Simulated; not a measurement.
**Surface energy of the (10-11) face of hcp Ti at several levels of theory**

No measured value is used here.

| level (code) | value (J/m²) |
|---|---|
| PBE | (withheld) |
| PBEsol | 2.11 |
| r²SCAN | 2.11 |

**Question.** Some entries are withheld; supply them.

**Answer.** 
- PBE, value (J/m²): 1.92

Computed faces are unreconstructed. Each level is taken at its own relaxed cell. The program's density-functional and Hartree–Fock values are scalar-relativistic unless marked +SOC, with PAW data made under PBE.
